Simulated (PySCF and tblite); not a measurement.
Values are calculated unless marked as measured or tabulated.
Rearrangement: stationary points, barriers and rates

System: C₃H₄N₂, numbered as in [cH:1]1[cH:2][n:3][nH:4][cH:5]1.

Motion: shift of H on N4 from N4 to N3. Geometries: PBE0-D3(BJ)/def2-SVP; energies: PBE0/pcSseg-2 + D3(BJ); zero-point and thermal terms from GFN2-xTB harmonic modes (soft modes blended into free rotors). Rate constants are transition-state-theory values, counting equivalent paths, without tunnelling. Programs: tblite and PySCF.

| point | symmetry | E(GFN2) kcal/mol | E(DFT) kcal/mol | ZPE change kcal/mol | lowest mode cm⁻¹ | dipole D |
| --- | --- | --- | --- | --- | --- | --- |
| start | Cs | 0.0 | 0.0 | 0.00 | 557 | 2.31 |
| saddle | Cs | 46.2 | 50.5 | -4.12 | 1576i | 2.32 |
| end | Cs | 0.0 | 0.0 | 0.00 | 557 | 2.31 |

| Item | Value |
| --- | --- |
| Electronic barrier | 50.5 kcal/mol |
| Barrier with zero-point energy | 46.4 kcal/mol |
| ΔH‡ (298 K) | 46.4 kcal/mol |
| ΔS‡ (298 K, symmetry apart) | -0.1 cal/(mol K) |
| Paths | 2 equivalent paths |
| End point | the same structure with atoms interchanged, or its mirror image |
| Cost | 57 s on 1 thread of Arm Neoverse V2 (shared host) (rough), peak memory 0.98 GiB, launched as `OMP_NUM_THREADS=1 python ens_run.py task.json out` |

```csv
T/K,ΔG‡ kcal/mol,k s⁻¹
400,46.4,7.2×10⁻¹³
500,46.4,1.1×10⁻⁷
```

ΔG and ΔG‡ leave out symmetry numbers and mirror images; rates count paths: 2 out.

Tunnelling of the moving H, left out here, will speed the real process. In real samples such hydrogens mostly exchange between molecules or through solvent, far faster than by this path.
